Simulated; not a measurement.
# Nudged elastic band run: AlFH7N

input.yaml

```yaml
crystal:
  periodic: [false, false, false]
  atoms:
    - { symbol: Al, position_ang: [-0.525985, -0.240205, -1.083223] }
    - { symbol: H, position_ang: [-0.695219, -1.578659, -0.144145] }
    - { symbol: H, position_ang: [0.72901, -0.298516, -2.075672] }
    - { symbol: H, position_ang: [-1.914736, 0.42005, -1.532768] }
    - { symbol: H, position_ang: [0.661388, 0.409056, 1.071234] }
    - { symbol: "N", position_ang: [0.168908, 1.020972, 0.401968] }
    - { symbol: H, position_ang: [0.321918, -1.603194, 0.866192] }
    - { symbol: F, position_ang: [0.990247, -1.365397, 1.515396] }
    - { symbol: H, position_ang: [0.830496, 1.723325, 0.069085] }
    - { symbol: H, position_ang: [-0.566026, 1.512669, 0.911933] }
basis:
  gaussian: { orbitals: cc-pVDZ }
hamiltonian:
  xc: pbe0
neb:
  order_check: false
  images: 5
  f_tol: 0.05
  max_iterations: 60
  final_atoms:
    - { symbol: Al, position_ang: [-0.42461096, 0.0937829, -1.07011069] }
    - { symbol: H, position_ang: [-0.53697558, -1.86593684, -0.26112717] }
    - { symbol: H, position_ang: [0.67096149, -0.30924342, -2.14618921] }
    - { symbol: H, position_ang: [-2.00059037, -0.01038236, -1.24891591] }
    - { symbol: H, position_ang: [0.68738299, -0.00829097, 1.32860433] }
    - { symbol: "N", position_ang: [0.19036156, 1.13986835, 0.3379934] }
    - { symbol: H, position_ang: [-0.0875447, -1.61837422, 0.32829517] }
    - { symbol: F, position_ang: [0.94942939, -0.8560497, 1.74884783] }
    - { symbol: H, position_ang: [1.03079763, 1.69244568, 0.16672514] }
    - { symbol: H, position_ang: [-0.47921045, 1.74228158, 0.81587711] }
  initial_path:
    images:
      - { positions_ang: [[-0.525985, -0.240205, -1.083223], [-0.695219, -1.578659, -0.144145], [0.72901, -0.298516, -2.075672], [-1.914736, 0.42005, -1.532768], [0.661388, 0.409056, 1.071234], [0.168908, 1.020972, 0.401968], [0.321918, -1.603194, 0.866192], [0.990247, -1.365397, 1.515396], [0.830496, 1.723325, 0.069085], [-0.566026, 1.512669, 0.911933]] }
      - { positions_ang: [[-0.4695206, -0.26210442, -1.03041941], [-0.80549564, -1.65181914, -0.01822202], [0.79295766, -0.37630734, -1.9737812], [-1.83505181, 0.25537881, -1.57530152], [0.70613704, 0.33599342, 0.98029797], [0.15708373, 1.11978615, 0.44657389], [0.16921624, -1.55747744, 0.73364161], [0.9802738, -1.24511016, 1.24265442], [0.81078637, 1.83442649, 0.13676453], [-0.50638581, 1.54733464, 1.05779173]] }
      - { positions_ang: [[-0.41305619, -0.28400385, -0.97761582], [-0.91577228, -1.72497927, 0.10770096], [0.85690533, -0.45409869, -1.87189039], [-1.75536761, 0.09070761, -1.61783504], [0.75088608, 0.26293084, 0.88936194], [0.14525946, 1.21860029, 0.49117977], [0.01651449, -1.51176088, 0.60109122], [0.9703006, -1.12482332, 0.96991284], [0.79107674, 1.94552799, 0.20444405], [-0.44674562, 1.58200027, 1.20365046]] }
      - { positions_ang: [[-0.35659179, -0.30590327, -0.92481223], [-1.02604892, -1.79813941, 0.23362395], [0.92085299, -0.53189003, -1.76999959], [-1.67568342, -0.07396358, -1.66036856], [0.79563513, 0.18986826, 0.79842591], [0.1334352, 1.31741444, 0.53578566], [-0.13618727, -1.46604432, 0.46854083], [0.96032739, -1.00453648, 0.69717126], [0.77136712, 2.05662948, 0.27212358], [-0.38710543, 1.61666591, 1.34950919]] }
      - { positions_ang: [[-0.37926484, -0.17267455, -0.97324505], [-0.86302447, -1.82073855, 0.06870691], [0.83755582, -0.45767449, -1.89539613], [-1.78398574, -0.05276984, -1.52321768], [0.75955108, 0.12381518, 0.97515205], [0.15241065, 1.25823241, 0.4698549], [-0.11997308, -1.51682095, 0.42179228], [0.95669472, -0.95504088, 1.04773011], [0.85784395, 1.93523488, 0.23699077], [-0.4178071, 1.6585378, 1.17163183]] }
      - { positions_ang: [[-0.4019379, -0.03944582, -1.02167787], [-0.70000002, -1.8433377, -0.09621013], [0.75425866, -0.38345896, -2.02079267], [-1.89228805, -0.0315761, -1.38606679], [0.72346703, 0.0577621, 1.15187819], [0.1713861, 1.19905038, 0.40392415], [-0.10375889, -1.56759759, 0.37504373], [0.95306205, -0.90554529, 1.39828897], [0.94432079, 1.81384028, 0.20185796], [-0.44850878, 1.70040969, 0.99375447]] }
      - { positions_ang: [[-0.42461096, 0.0937829, -1.07011069], [-0.53697558, -1.86593684, -0.26112717], [0.67096149, -0.30924342, -2.14618921], [-2.00059037, -0.01038236, -1.24891591], [0.68738299, -0.00829097, 1.32860433], [0.19036156, 1.13986835, 0.3379934], [-0.0875447, -1.61837422, 0.32829517], [0.94942939, -0.8560497, 1.74884783], [1.03079763, 1.69244568, 0.16672514], [-0.47921045, 1.74228158, 0.81587711]] }
```

Launched with:

```bash
$ dft run input.yaml --threads 2 --pin off --max-ram 3072MiB --backend cpu --events-out ev --progress --plain --runs-dir out
```

Output, in part (warnings, iteration lines, the closing report on the highest movable image, with atoms numbered from 0):

```
NEB end point (image 0): max|allowed force component| = 2.851e-2 eV/Å (the criterion of neb.relax_end_points is 1.000e-2)
NEB end point (image 6): max|allowed force component| = 1.616e-2 eV/Å (the criterion of neb.relax_end_points is 1.000e-2)
NEB iter   1: max|band force component| = 3.693e0 eV/Å  barrier→ = 2.0679 eV  barrier← = 1.3955 eV  Δτ_max = 0.2000 Å  (163 SCF iters)
NEB iter   2: max|band force component| = 2.002e0 eV/Å  barrier→ = 1.1703 eV  barrier← = 0.4979 eV  Δτ_max = 0.2000 Å  (131 SCF iters)
NEB iter   3: max|band force component| = 1.376e0 eV/Å  barrier→ = 0.9158 eV  barrier← = 0.2434 eV  Δτ_max = 0.1956 Å  (133 SCF iters)
NEB iter   4: max|band force component| = 7.583e-1 eV/Å  barrier→ = 0.8154 eV  barrier← = 0.1430 eV  Δτ_max = 0.2000 Å  (133 SCF iters)
NEB iter   5: max|band force component| = 4.663e0 eV/Å  barrier→ = 0.7804 eV  barrier← = 0.1079 eV  Δτ_max = 0.1003 Å  (132 SCF iters)
NEB iter   6: max|band force component| = 9.811e-1 eV/Å  barrier→ = 0.7784 eV  barrier← = 0.1060 eV  Δτ_max = 0.1972 Å  (133 SCF iters)
NEB iter   7: max|band force component| = 6.055e-1 eV/Å  barrier→ = 0.7429 eV  barrier← = 0.0704 eV  Δτ_max = 0.1130 Å  (131 SCF iters)
NEB iter   8: max|band force component| = 2.697e-1 eV/Å  barrier→ = 0.7477 eV  barrier← = 0.0752 eV  CI = image 4  Δτ_max = 0.2000 Å  (133 SCF iters)
NEB iter   9: max|band force component| = 1.402e0 eV/Å  barrier→ = 0.7825 eV  barrier← = 0.1101 eV  CI = image 4  Δτ_max = 0.0983 Å  (135 SCF iters)
NEB iter  10: max|band force component| = 7.212e-1 eV/Å  barrier→ = 0.7745 eV  barrier← = 0.1021 eV  CI = image 4  Δτ_max = 0.1962 Å  (131 SCF iters)
NEB iter  11: max|band force component| = 6.688e-1 eV/Å  barrier→ = 0.7721 eV  barrier← = 0.0997 eV  CI = image 4  Δτ_max = 0.1949 Å  (123 SCF iters)
NEB iter  12: max|band force component| = 3.511e0 eV/Å  barrier→ = 0.7713 eV  barrier← = 0.0989 eV  CI = image 4  Δτ_max = 0.0986 Å  (136 SCF iters)
NEB iter  13: max|band force component| = 3.737e-1 eV/Å  barrier→ = 0.7710 eV  barrier← = 0.0985 eV  CI = image 4  Δτ_max = 0.2000 Å  (122 SCF iters)
NEB iter  14: max|band force component| = 2.639e-1 eV/Å  barrier→ = 0.7706 eV  barrier← = 0.0982 eV  CI = image 4  Δτ_max = 0.0686 Å  (127 SCF iters)
NEB iter  15: max|band force component| = 8.735e-2 eV/Å  barrier→ = 0.7704 eV  barrier← = 0.0979 eV  CI = image 4  Δτ_max = 0.0281 Å  (123 SCF iters)
NEB iter  16: max|band force component| = 6.687e-2 eV/Å  barrier→ = 0.7702 eV  barrier← = 0.0978 eV  CI = image 4  Δτ_max = 0.0411 Å  (125 SCF iters)
NEB iter  17: max|band force component| = 9.057e-2 eV/Å  barrier→ = 0.7701 eV  barrier← = 0.0977 eV  CI = image 4  Δτ_max = 0.0206 Å  (125 SCF iters)
NEB iter  18: max|band force component| = 1.911e-1 eV/Å  barrier→ = 0.7701 eV  barrier← = 0.0976 eV  CI = image 4  Δτ_max = 0.0103 Å  (123 SCF iters)
NEB iter  19: max|band force component| = 5.365e-2 eV/Å  barrier→ = 0.7700 eV  barrier← = 0.0976 eV  CI = image 4  Δτ_max = 0.0206 Å  (113 SCF iters)
NEB iter  20: max|band force component| = 5.709e-2 eV/Å  barrier→ = 0.7700 eV  barrier← = 0.0975 eV  CI = image 4  Δτ_max = 0.0103 Å  (112 SCF iters)
NEB iter  21: max|band force component| = 1.613e-2 eV/Å  barrier→ = 0.7700 eV  barrier← = 0.0975 eV  CI = image 4  Δτ_max = 0.0000 Å  (231 SCF iters)
Total energy: -10910.25544713 eV, -400.9444924454 hartree
Atom 0 at    -0.432373    -0.049960    -1.046466 Å, force    -0.001000     0.001457     0.000013 eV/Å
Atom 1 at    -0.474653    -1.691073    -0.167971 Å, force     0.000108    -0.000493    -0.001826 eV/Å
Atom 2 at     0.695869    -0.308036    -2.134900 Å, force    -0.000091    -0.000477    -0.000245 eV/Å
Atom 3 at    -1.999607     0.054368    -1.302885 Å, force    -0.000076    -0.000614     0.000683 eV/Å
Atom 4 at     0.613502     0.083070     1.162292 Å, force    -0.000514    -0.000590     0.000812 eV/Å
Atom 5 at     0.206615     1.043109     0.400224 Å, force     0.003070     0.001505    -0.002491 eV/Å
Atom 6 at     0.025741    -1.454309     0.480762 Å, force     0.000694     0.000821     0.001713 eV/Å
Atom 7 at     0.854271    -0.948819     1.569962 Å, force    -0.001033    -0.000159     0.000480 eV/Å
Atom 8 at     0.995900     1.646569     0.165763 Å, force    -0.000605     0.000060     0.000496 eV/Å
Atom 9 at    -0.485263     1.625182     0.873219 Å, force    -0.000553    -0.001511     0.000364 eV/Å
Dipole moment:    -0.110165     0.550774    -0.060791 e Å
```

The run converged. A vibrational analysis at the climbing image gives one clearly imaginary mode, 765i cm⁻¹: a first-order saddle point. The orbitals stay closed-shell, which can raise the energy where a bond breaks towards radicals; this wasn't checked here.

Final band (atoms are numbered from 1 in the order of the input):

| image | path coordinate (Å) | energy (eV) | Al1–H2 (Å) | H5–N6 (Å) | H7–F8 (Å) |
| --- | --- | --- | --- | --- | --- |
| 0 | 0.00 | 0.00 | 1.64 | 1.03 | 0.96 |
| 1 | 0.32 | 0.00 | 1.64 | 1.03 | 0.96 |
| 2 | 0.64 | 0.08 | 1.65 | 1.04 | 0.99 |
| 3 | 0.96 | 0.46 | 1.74 | 1.11 | 1.15 |
| 4 | 1.28 | 0.77 | 1.86 | 1.29 | 1.46 |
| 5 | 1.54 | 0.70 | 1.99 | 1.48 | 1.70 |
| 6 | 1.81 | 0.67 | 2.12 | 1.60 | 1.92 |

Time of the run: 2.4 min on 2 threads of Arm Neoverse V2 (shared host), peak memory 0.14 GiB.
